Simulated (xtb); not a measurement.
ClNa, triplet, at the geometry of the source list (GFN-xTB shapes and energies of metal compounds can be far from the true ones) (a higher spin typed on purpose: for a closed-shell molecule this is an excited state). Base run: xtb with GFN2-xTB.

Geometry (Å):
```xyz
2

Na    -0.6892    -0.6087    -0.6473
Cl     0.6892     0.6087     0.6473
```
Charge 0, spin multiplicity 3.
All else is at xtb's defaults.
Base energy -4.62788 Eh.

The base run was repeated with changes; each row names its change, and settings that it needs were set with it.

```tsv
change	ΔE vs base (kcal/mol)	dipole (D)	SCF cycles
base	0.000	5.59	11
alpb = acetonitrile	-5.92	5.59	12
acc = 1000	0.050	5.55	5
```

ALPB and GBSA are two models with their own fitted parameters for each solvent, which aren't always the measured dielectric constant.
